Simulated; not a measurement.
**AlH3O: molecular dynamics**

Purpose: to follow the molecule's vibrations and see whether its bonds hold. The start is relaxed first. Runs: 166 steps of 0.25 fs under a Nosé-Hoover thermostat at 700 K; 166 steps of 0.5 fs at constant energy (fourth-order Milne integrator), with velocities drawn for 300 K; 166 steps of 0.25 fs under a Nosé-Hoover thermostat at 300 K. SMILES of the start: [OH][AlH2].

Program: an electronic-structure code. Level of theory: RKS r2SCANh/def2-SVP. These are calculated values, not measurements.

## (1) Starting point

Bond lengths: O1–Al2 1.901 Å, O1–H3 0.997 Å, Al2–H4 1.543 Å, Al2–H5 1.588 Å. Angles: O1–Al2–H4 119.7°, O1–Al2–H5 120.0°, H4–Al2–H5 120.2°, Al2–O1–H3 98.5°.

As a file:

```xyz
5

O     0.9780   -1.0187    0.3263
Al   -0.1572    0.3724   -0.2973
H     0.4059   -1.3538    1.0713
H    -1.1865    0.0800   -1.4096
H     0.0098    1.8465    0.2678
```

## (2) Relaxing the start

Contents of input.yaml:

```yaml
crystal:
  periodic: [false, false, false]
  atoms:
    - { symbol: O, position_ang: [0.978, -1.0187, 0.3263] }
    - { symbol: Al, position_ang: [-0.1572, 0.3724, -0.2973] }
    - { symbol: H, position_ang: [0.4059, -1.3538, 1.0713] }
    - { symbol: H, position_ang: [-1.1865, 0.08, -1.4096] }
    - { symbol: H, position_ang: [0.0098, 1.8465, 0.2678] }
basis:
  gaussian: { orbitals: def2-SVP }
hamiltonian:
  xc: r2scanh
relax:
  f_tol: 0.02
  max_steps: 40
scf:
  lower_state_search: "off"
```

Command:

```
dft run input.yaml --threads 1 --pin off --max-ram 2048MiB --backend cpu --events-out ev --progress --plain --runs-dir out
```

Log, cut to the lines that bear on the results:

```text
Warning: RAYON_NUM_THREADS=1 ignored (pool sized by the plan → 1); use --threads N
[...]
Functional definition: r2SCANh
[...]
472 factors; integrals over basis functions are off by at most 3.3e-4 eV
[...]
mean field -8687.27187255 eV, -319.2513528719 hartree, gradient 2.4e-6 eV, S^2 0.000000; 0 other end points of the search recorded, 0 dependent functions left out
[...]
reference -8687.27188209 eV, -319.2513532225 hartree; 12, 12 occupied and 35, 35 virtual orbitals, 472 factors
relax step   1: F+E_penalty+E_count = -8687.27187255 eV  Δ(F+E_penalty+E_count) = +0.000e0 eV  max|allowed force component| = 2.978e0 eV/Å  Δτ_max = 0.0000 Å  (13 SCF iters, accepted)
[...]
relax step   3: F+E_penalty+E_count = -8687.70336482 eV  Δ(F+E_penalty+E_count) = -1.318e-1 eV  max|allowed force component| = 1.090e0 eV/Å  Δτ_max = 0.1039 Å  (16 SCF iters, accepted)
[...]
relax step   5: F+E_penalty+E_count = -8687.64825840 eV  Δ(F+E_penalty+E_count) = +1.525e-1 eV  max|allowed force component| = 3.338e0 eV/Å  Δτ_max = 0.1953 Å  (21 SCF iters, rejected (line search))
[...]
relax step   7: F+E_penalty+E_count = -8687.87721799 eV  Δ(F+E_penalty+E_count) = -3.399e-2 eV  max|allowed force component| = 7.853e-1 eV/Å  Δτ_max = 0.1000 Å  (16 SCF iters, accepted)
[...]
relax step   9: F+E_penalty+E_count = -8687.96237566 eV  Δ(F+E_penalty+E_count) = -5.405e-2 eV  max|allowed force component| = 1.776e-1 eV/Å  Δτ_max = 0.1225 Å  (16 SCF iters, accepted)
[...]
relax step  10: F+E_penalty+E_count = -8687.96478572 eV  Δ(F+E_penalty+E_count) = -2.410e-3 eV  max|allowed force component| = 5.079e-2 eV/Å  Δτ_max = 0.0344 Å  (16 SCF iters, accepted)
[...]
relax step  11: F+E_penalty+E_count = -8687.96507513 eV  Δ(F+E_penalty+E_count) = -2.894e-4 eV  max|allowed force component| = 3.721e-3 eV/Å  Δτ_max = 0.0107 Å  (17 SCF iters, accepted)
Total energy: -8687.96508455 eV, -319.2768279428 hartree
Atom 0 at     0.642178    -0.710664     0.748493 Å, force     0.002787    -0.000657     0.003169 eV/Å
Atom 1 at    -0.167921     0.424744    -0.224093 Å, force    -0.002983    -0.002669    -0.002680 eV/Å
Atom 2 at     0.591957    -1.665696     0.699500 Å, force    -0.002194     0.003721    -0.002728 eV/Å
Atom 3 at    -1.144490    -0.058895    -1.376012 Å, force    -0.000114    -0.002424    -0.000390 eV/Å
Atom 4 at     0.128277     1.936911     0.110612 Å, force     0.002504     0.002030     0.002628 eV/Å
Dipole moment:    -0.075624    -0.262878    -0.086886 e Å
Checks for a lower state left out: stability, starts, cluster_reference, orbital_swaps, neighbouring_geometries, increment
```

Wall time 20 s (1 thread of Arm Neoverse N1, shared host); peak memory 0.11 GiB.

Relaxation path:

| step | energy from step 1 (eV) | largest force component (eV/Å) |
| --- | --- | --- |
| 1 | 0.0000 | 2.9778 |
| 2 | -0.2997 | 1.7960 |
| 3 | -0.4315 | 1.0900 |
| 4 | -0.5289 | 0.3438 |
| 5x | -0.3764 | 3.3384 |
| 6 | -0.5714 | 0.3537 |
| 7 | -0.6053 | 0.7853 |
| 8 | -0.6364 | 0.8743 |
| 9 | -0.6905 | 0.1776 |
| 10 | -0.6929 | 0.0508 |
| 11 | -0.6932 | 0.0037 |

Step 1 is the start. 1 step was tried and not accepted (marked x).

After: Bond lengths: O1–Al2 1.700 Å, O1–H3 0.958 Å, Al2–H4 1.586 Å, Al2–H5 1.577 Å. Angles: O1–Al2–H4 120.3°, O1–Al2–H5 115.4°, H4–Al2–H5 124.2°, Al2–O1–H3 127.7°.

## (3) Run 1

166 steps of 0.25 fs under a Nosé-Hoover thermostat at 700 K, from the relaxed start.

Contents of input.yaml:

```yaml
crystal:
  periodic: [false, false, false]
  atoms:
    - { symbol: O, position_ang: [0.642178, -0.710664, 0.748493] }
    - { symbol: Al, position_ang: [-0.167921, 0.424744, -0.224093] }
    - { symbol: H, position_ang: [0.591957, -1.665696, 0.6995] }
    - { symbol: H, position_ang: [-1.14449, -0.058895, -1.376012] }
    - { symbol: H, position_ang: [0.128277, 1.936911, 0.110612] }
basis:
  gaussian: { orbitals: def2-SVP }
hamiltonian:
  xc: r2scanh
md:
  timestep: 0.25
  n_steps: 166
  ensemble: nvt_nose_hoover
  temperature: 700.0
  initial_velocities: maxwell_boltzmann
  seed: 685639
  nose_hoover: { tau: 20.0, chain_length: 1 }
scf:
  lower_state_search: "off"
```

Command:

```
dft run input.yaml --threads 1 --pin off --max-ram 2048MiB --backend cpu --events-out ev --progress --plain --runs-dir out
```

Log, cut to the lines that bear on the results:

```text
Warning: RAYON_NUM_THREADS=1 ignored (pool sized by the plan → 1); use --threads N
[...]
[... 1 set-up line as earlier in the session ...]
[...]
472 factors; integrals over basis functions are off by at most 2.9e-4 eV
[...]
mean field -8687.96507296 eV, -319.2768275169 hartree, gradient 3.7e-6 eV, S^2 0.000000; 0 other end points of the search recorded, 0 dependent functions left out
[...]
reference -8687.96508237 eV, -319.2768278628 hartree; 12, 12 occupied and 35, 35 virtual orbitals, 472 factors
md step     0: t =     0.00 fs  T =   700.0 K  F+E_penalty+E_count = -8687.96507296 eV  E_kin = 0.271446 eV  conserved = -8687.69362696 eV  (12 SCF iters)
[...]
md step    21: t =     5.25 fs  T =   341.7 K  F+E_penalty+E_count = -8687.82387192 eV  E_kin = 0.132520 eV  conserved = -8687.69343909 eV  (12 SCF iters)
[...]
md step    42: t =    10.50 fs  T =   101.9 K  F+E_penalty+E_count = -8687.72134402 eV  E_kin = 0.039517 eV  conserved = -8687.69333418 eV  (12 SCF iters)
[...]
md step    63: t =    15.75 fs  T =   466.4 K  F+E_penalty+E_count = -8687.85037487 eV  E_kin = 0.180872 eV  conserved = -8687.69349444 eV  (12 SCF iters)
[...]
md step    82: t =    20.50 fs  T =   488.6 K  F+E_penalty+E_count = -8687.81108997 eV  E_kin = 0.189467 eV  conserved = -8687.69324759 eV  (13 SCF iters)
md step    83: t =    20.75 fs  T =   496.9 K  F+E_penalty+E_count = -8687.81203029 eV  E_kin = 0.192701 eV  conserved = -8687.69325371 eV  (12 SCF iters)
```

## (4) The log goes on: dynamics from the start

The log, continued, cut to the lines that bear on the results:

```text
md step    84: t =    21.00 fs  T =   512.2 K  F+E_penalty+E_count = -8687.81558052 eV  E_kin = 0.198607 eV  conserved = -8687.69326987 eV  (12 SCF iters)
[...]
md step   104: t =    26.00 fs  T =   629.5 K  F+E_penalty+E_count = -8687.79287011 eV  E_kin = 0.244100 eV  conserved = -8687.69339529 eV  (17 SCF iters)
[...]
md step   124: t =    31.00 fs  T =   183.0 K  F+E_penalty+E_count = -8687.59274549 eV  E_kin = 0.070962 eV  conserved = -8687.69319333 eV  (12 SCF iters)
[...]
md step   144: t =    36.00 fs  T =   687.9 K  F+E_penalty+E_count = -8687.71383646 eV  E_kin = 0.266762 eV  conserved = -8687.69338779 eV  (17 SCF iters)
[...]
md step   164: t =    41.00 fs  T =  1523.6 K  F+E_penalty+E_count = -8687.92722238 eV  E_kin = 0.590835 eV  conserved = -8687.69364495 eV  (17 SCF iters)
[...]
md step   165: t =    41.25 fs  T =  1570.6 K  F+E_penalty+E_count = -8687.93608687 eV  E_kin = 0.609060 eV  conserved = -8687.69364999 eV  (17 SCF iters)
[...]
md step   166: t =    41.50 fs  T =  1600.3 K  F+E_penalty+E_count = -8687.93820562 eV  E_kin = 0.620551 eV  conserved = -8687.69363669 eV  (17 SCF iters)
Total energy: -8687.93821505 eV, -319.2758405071 hartree
Atom 0 at     0.620850    -0.717248     0.746160 Å, force     0.285298     0.399055     0.148648 eV/Å
Atom 1 at    -0.157627     0.430171    -0.222528 Å, force    -0.376157    -0.175943    -0.123287 eV/Å
Atom 2 at     0.731366    -1.657362     0.661988 Å, force    -0.069076    -0.316799    -0.022517 eV/Å
Atom 3 at    -1.191029    -0.133036    -1.300082 Å, force     0.103551     0.161407    -0.019431 eV/Å
Atom 4 at     0.098375     1.961953     0.067331 Å, force     0.056384    -0.067720     0.016586 eV/Å
Dipole moment:     0.032800    -0.230165    -0.102192 e Å
Checks for a lower state left out: stability, starts, cluster_reference, orbital_swaps, neighbouring_geometries, increment
```

Run time: 4.2 min. Hardware: 1 thread of Arm Neoverse N1, shared host; peak memory 0.092 GiB.

## (5) The trajectory

The trajectory, every 12 steps (energies from step 0):

| time (fs) | T (K) | potential energy change (meV/atom) | conserved energy change (meV/atom) |
| --- | --- | --- | --- |
| 0.0 | 700 | 0.0 | 0.00 |
| 3.0 | 363 | 26.3 | 0.06 |
| 6.0 | 387 | 24.9 | 0.02 |
| 9.0 | 280 | 34.5 | 0.03 |
| 12.0 | 39 | 53.8 | 0.06 |
| 15.0 | 337 | 32.0 | 0.04 |
| 18.0 | 635 | 14.5 | 0.01 |
| 21.0 | 512 | 29.9 | 0.07 |
| 24.0 | 834 | 12.8 | 0.01 |
| 27.0 | 424 | 52.4 | 0.07 |
| 30.0 | 125 | 78.3 | 0.08 |
| 33.0 | 547 | 49.8 | 0.04 |
| 36.0 | 688 | 50.2 | 0.05 |
| 39.0 | 805 | 51.1 | 0.10 |
| 41.5 | 1600 | 5.4 | 0.00 |

time (fs), T (K) and a bar:
```
      0.0        700 ############
      1.8        541 #########
      3.5        320 #####
      5.5        357 ######
      7.2        416 #######
      9.0        280 ####
     10.8         81 
     12.8         66 
     14.5        255 ####
     16.2        544 #########
     18.0        635 ###########
     19.8        504 #########
     21.8        592 ##########
     23.5        811 ###############
     25.2        757 ##############
     27.0        424 #######
     28.8        167 ##
     30.8        160 ##
     32.5        439 #######
     34.2        749 #############
     36.0        688 ############
     38.0        562 ##########
     39.8       1097 ####################
     41.5       1600 ##############################
```

## (6) Frames from the trajectory

Extended XYZ, with forces in eV/Å:

```xyz
5
time_fs=5.2 T=342 dE=0.1412
O     0.641   -0.693    0.735    0.299   -0.295    0.487
Al   -0.169    0.422   -0.221   -0.351   -1.056   -0.563
H     0.501   -1.632    0.715    0.046   -0.497    0.009
H    -1.087   -0.162   -1.369   -0.139    0.225   -0.097
H     0.217    1.785    0.225    0.144    1.624    0.164
5
time_fs=10.5 T=102 dE=0.2437
O     0.644   -0.685    0.729    0.168   -1.679    0.731
Al   -0.173    0.414   -0.222    0.318    1.698    0.107
H     0.431   -1.633    0.735    0.325    0.599   -0.004
H    -1.061   -0.209   -1.383   -0.120    0.377   -0.019
H     0.314    1.942    0.348   -0.691   -0.995   -0.815
5
time_fs=15.5 T=424 dE=0.1294
O     0.651   -0.695    0.734    0.164    0.005    0.393
Al   -0.175    0.418   -0.223    0.356    1.015    0.120
H     0.413   -1.612    0.756    0.041   -0.718    0.015
H    -1.066   -0.165   -1.403   -0.085    0.289    0.040
H     0.261    1.919    0.295   -0.477   -0.592   -0.569
5
time_fs=20.8 T=497 dE=0.1530
O     0.660   -0.715    0.746   -0.399   -0.061   -0.088
Al   -0.173    0.430   -0.224   -0.107   -2.258   -0.360
H     0.435   -1.650    0.780    0.178    0.175   -0.056
H    -1.096   -0.043   -1.419   -0.085   -0.064   -0.003
H     0.093    1.818    0.106    0.414    2.208    0.506
5
time_fs=26.0 T=629 dE=0.1722
O     0.664   -0.735    0.758   -0.622    0.338   -0.478
Al   -0.172    0.429   -0.226    0.262    0.686    0.294
H     0.500   -1.689    0.793    0.099    0.521   -0.110
H    -1.149    0.082   -1.433    0.075   -0.351    0.119
H    -0.024    2.090   -0.019    0.186   -1.194    0.175
5
time_fs=31.0 T=183 dE=0.3723
O     0.660   -0.747    0.764   -0.515    1.931   -0.693
Al   -0.168    0.431   -0.227    0.119    1.019    0.304
H     0.579   -1.687    0.783   -0.116   -0.747   -0.090
H    -1.189    0.129   -1.419    0.176   -0.469    0.172
H    -0.091    2.177   -0.095    0.336   -1.734    0.306
5
time_fs=36.2 T=653 dE=0.2692
O     0.644   -0.739    0.759   -0.276    0.018   -0.471
Al   -0.162    0.441   -0.225   -0.230   -2.670   -0.036
H     0.661   -1.714    0.741   -0.122    1.009   -0.093
H    -1.197    0.059   -1.362    0.024   -0.421   -0.058
H    -0.077    1.892   -0.098    0.604    2.065    0.658
5
time_fs=41.5 T=1600 dE=0.0269
O     0.621   -0.717    0.746    0.285    0.399    0.149
Al   -0.158    0.430   -0.223   -0.376   -0.176   -0.123
H     0.731   -1.657    0.662   -0.069   -0.317   -0.022
H    -1.191   -0.133   -1.300    0.104    0.161   -0.019
H     0.098    1.962    0.067    0.056   -0.068    0.017
```

On run 1: Against a set 700 K the second half averages 626 K with a spread of 337 K. The conserved energy strays from its start by at most 0.14 meV/atom, 0.4 % of the mean kinetic energy, so a step of 0.25 fs is short enough over this time. No bond forms or breaks.

## (7) Run 2

166 steps of 0.5 fs at constant energy (fourth-order milne integrator), with velocities drawn for 300 K, from the relaxed start.

Edit input.yaml of step 3 so:

```diff
@@ -13,9 +13,8 @@
 md:
-  timestep: 0.25
+  timestep: 0.5
   n_steps: 166
-  ensemble: nvt_nose_hoover
-  temperature: 700.0
+  ensemble: nve_milne
+  temperature: 300.0
   initial_velocities: maxwell_boltzmann
-  seed: 685639
-  nose_hoover: { tau: 20.0, chain_length: 1 }
+  seed: 340126
 scf:
```

Command:

```
dft run input.yaml --threads 1 --pin off --max-ram 2048MiB --backend cpu --events-out ev --progress --plain --runs-dir out
```

Log, cut to the lines that bear on the results:

```text
Warning: RAYON_NUM_THREADS=1 ignored (pool sized by the plan → 1); use --threads N
[...]
[... 1 set-up line as earlier in the session ...]
[...]
472 factors; integrals over basis functions are off by at most 2.9e-4 eV
[...]
mean field -8687.96507296 eV, -319.2768275169 hartree, gradient 3.7e-6 eV, S^2 0.000000; 0 other end points of the search recorded, 0 dependent functions left out
[...]
reference -8687.96508237 eV, -319.2768278628 hartree; 12, 12 occupied and 35, 35 virtual orbitals, 472 factors
md step     0: t =     0.00 fs  T =   300.0 K  F+E_penalty+E_count = -8687.96507296 eV  E_kin = 0.116334 eV  conserved = -8687.84873896 eV  (12 SCF iters)
[...]
md step    21: t =    10.50 fs  T =    48.2 K  F+E_penalty+E_count = -8687.86746038 eV  E_kin = 0.018701 eV  conserved = -8687.84875968 eV  (17 SCF iters)
[...]
md step    42: t =    21.00 fs  T =   173.1 K  F+E_penalty+E_count = -8687.91586259 eV  E_kin = 0.067124 eV  conserved = -8687.84873861 eV  (17 SCF iters)
[...]
md step    63: t =    31.50 fs  T =   123.0 K  F+E_penalty+E_count = -8687.89646612 eV  E_kin = 0.047685 eV  conserved = -8687.84878156 eV  (17 SCF iters)
[...]
md step    82: t =    41.00 fs  T =   175.7 K  F+E_penalty+E_count = -8687.91689462 eV  E_kin = 0.068120 eV  conserved = -8687.84877487 eV  (17 SCF iters)
md step    83: t =    41.50 fs  T =   210.3 K  F+E_penalty+E_count = -8687.93032676 eV  E_kin = 0.081551 eV  conserved = -8687.84877589 eV  (17 SCF iters)
```

## (8) The output, continued: dynamics from the start

The log, continued, cut to the lines that bear on the results:

```text
md step    84: t =    42.00 fs  T =   226.8 K  F+E_penalty+E_count = -8687.93668070 eV  E_kin = 0.087932 eV  conserved = -8687.84874854 eV  (17 SCF iters)
[...]
md step   104: t =    52.00 fs  T =   101.8 K  F+E_penalty+E_count = -8687.88822623 eV  E_kin = 0.039466 eV  conserved = -8687.84876010 eV  (17 SCF iters)
[...]
md step   124: t =    62.00 fs  T =   111.5 K  F+E_penalty+E_count = -8687.89200776 eV  E_kin = 0.043255 eV  conserved = -8687.84875284 eV  (17 SCF iters)
[...]
md step   144: t =    72.00 fs  T =   166.8 K  F+E_penalty+E_count = -8687.91345593 eV  E_kin = 0.064676 eV  conserved = -8687.84877965 eV  (17 SCF iters)
[...]
md step   164: t =    82.00 fs  T =   183.6 K  F+E_penalty+E_count = -8687.91998204 eV  E_kin = 0.071194 eV  conserved = -8687.84878799 eV  (17 SCF iters)
[...]
md step   165: t =    82.50 fs  T =   204.2 K  F+E_penalty+E_count = -8687.92796802 eV  E_kin = 0.079183 eV  conserved = -8687.84878462 eV  (17 SCF iters)
[...]
md step   166: t =    83.00 fs  T =   239.9 K  F+E_penalty+E_count = -8687.94180169 eV  E_kin = 0.093030 eV  conserved = -8687.84877173 eV  (17 SCF iters)
Total energy: -8687.94181109 eV, -319.2759726592 hartree
Atom 0 at     0.635963    -0.709860     0.750094 Å, force     0.109351     1.185703     0.233758 eV/Å
Atom 1 at    -0.167728     0.425345    -0.220060 Å, force    -0.070816    -0.126486    -0.312033 eV/Å
Atom 2 at     0.623146    -1.637535     0.625046 Å, force    -0.030675    -1.304480    -0.091992 eV/Å
Atom 3 at    -1.118924    -0.109256    -1.384597 Å, force     0.026790     0.101399     0.103212 eV/Å
Atom 4 at     0.164993     1.930275     0.060296 Å, force    -0.034650     0.143864     0.067055 eV/Å
Dipole moment:    -0.080671    -0.229510    -0.087774 e Å
Checks for a lower state left out: stability, starts, cluster_reference, orbital_swaps, neighbouring_geometries, increment
```

It took 4.3 min on 1 thread of Arm Neoverse N1, shared host; peak memory 0.097 GiB.

## (9) Frames and traces

The trajectory, every 12 steps (energies from step 0):

| time (fs) | T (K) | potential energy change (meV/atom) | total energy change (meV/atom) |
| --- | --- | --- | --- |
| 0.0 | 300 | 0.0 | 0.00 |
| 6.0 | 137 | 12.7 | -0.01 |
| 12.0 | 98 | 15.7 | 0.00 |
| 18.0 | 99 | 15.6 | -0.01 |
| 24.0 | 137 | 12.6 | -0.01 |
| 30.0 | 209 | 7.1 | 0.00 |
| 36.0 | 122 | 13.8 | 0.00 |
| 42.0 | 227 | 5.7 | 0.00 |
| 48.0 | 118 | 14.1 | -0.01 |
| 54.0 | 130 | 13.2 | 0.00 |
| 60.0 | 128 | 13.4 | 0.00 |
| 66.0 | 107 | 15.0 | -0.01 |
| 72.0 | 167 | 10.3 | -0.01 |
| 78.0 | 144 | 12.1 | 0.00 |
| 83.0 | 240 | 4.7 | -0.01 |

time (fs), T (K) and a bar:
```
      0.0        300 ##############################
      3.5        222 #####################
      7.0        127 ##########
     11.0         47 #
     14.5         37 
     18.0         99 #######
     21.5        177 ################
     25.5        209 ####################
     29.0        192 ##################
     32.5        162 ##############
     36.0        122 ##########
     39.5        154 #############
     43.5        149 #############
     47.0        191 ##################
     50.5        185 #################
     54.0        130 ###########
     57.5         96 #######
     61.5         86 ######
     65.0         76 #####
     68.5        107 ########
     72.0        167 ###############
     76.0        209 ####################
     79.5        247 ########################
     83.0        240 #######################
```

## (10) Snapshots as a file

Positions (Å) and forces (eV/Å):

```xyz
5
time_fs=10.5 T=48 dE=0.0976
O     0.626   -0.723    0.759    0.392   -1.508   -0.437
Al   -0.155    0.432   -0.224   -0.546   -0.365   -0.117
H     0.720   -1.698    0.575   -0.287    1.858    0.368
H    -1.228   -0.081   -1.289    0.168   -0.039   -0.020
H    -0.008    1.983   -0.021    0.274    0.053    0.207
5
time_fs=21.0 T=173 dE=0.0492
O     0.622   -0.720    0.760    0.336   -0.172   -0.181
Al   -0.158    0.431   -0.225   -0.183    0.079    0.142
H     0.749   -1.645    0.515   -0.159    0.323    0.207
H    -1.196   -0.143   -1.266   -0.037    0.055   -0.200
H     0.088    1.989    0.017    0.043   -0.284    0.032
5
time_fs=31.0 T=145 dE=0.0600
O     0.634   -0.707    0.755    0.023    1.628    0.298
Al   -0.171    0.425   -0.224    0.047   -0.247   -0.120
H     0.675   -1.616    0.569    0.037   -1.855   -0.215
H    -1.139   -0.130   -1.364    0.032    0.189    0.075
H     0.243    1.893    0.112   -0.139    0.285   -0.038
5
time_fs=41.5 T=210 dE=0.0347
O     0.654   -0.703    0.749   -0.153    0.666   -0.049
Al   -0.179    0.418   -0.225    0.467    0.372    0.038
H     0.546   -1.640    0.736   -0.029   -0.894    0.008
H    -1.097    0.023   -1.452   -0.089   -0.097    0.080
H     0.245    1.900    0.152   -0.196   -0.046   -0.077
5
time_fs=52.0 T=102 dE=0.0768
O     0.661   -0.713    0.740   -0.606   -1.490    0.269
Al   -0.174    0.420   -0.226    0.162    0.250    0.111
H     0.465   -1.668    0.920    0.393    1.593   -0.443
H    -1.122    0.088   -1.448   -0.024   -0.254    0.031
H     0.084    1.941    0.142    0.075   -0.100    0.033
5
time_fs=62.0 T=112 dE=0.0731
O     0.649   -0.719    0.729   -0.267   -1.256    0.550
Al   -0.163    0.429   -0.224   -0.351   -0.387   -0.050
H     0.476   -1.657    0.977    0.302    1.449   -0.572
H    -1.147   -0.057   -1.384    0.130    0.039    0.056
H    -0.004    1.940    0.156    0.186    0.155    0.015
5
time_fs=72.5 T=139 dE=0.0624
O     0.634   -0.714    0.726    0.397    1.359    0.233
Al   -0.160    0.429   -0.220   -0.178    0.068    0.053
H     0.546   -1.633    0.857   -0.101   -1.397    0.080
H    -1.104   -0.187   -1.321   -0.132    0.197   -0.220
H     0.059    1.963    0.153    0.014   -0.227   -0.146
5
time_fs=83.0 T=240 dE=0.0233
O     0.636   -0.710    0.750    0.109    1.186    0.234
Al   -0.168    0.425   -0.220   -0.071   -0.127   -0.312
H     0.623   -1.637    0.625   -0.031   -1.304   -0.092
H    -1.119   -0.109   -1.385    0.027    0.101    0.103
H     0.165    1.930    0.060   -0.035    0.144    0.067
```

On run 2: The temperature starts at 300 K and averages 149 K in the second half, where it ranges from 70 to 263 K; a mean near half the start is what vibrations about a minimum give, since they share energy equally between motion and strain. The total energy strays from its start by at most 0.05 meV/atom, 0.4 % of the mean kinetic energy, so a step of 0.5 fs is short enough over this time. The bonding pattern survives the run.

(Part 1 of 2 ends here.)
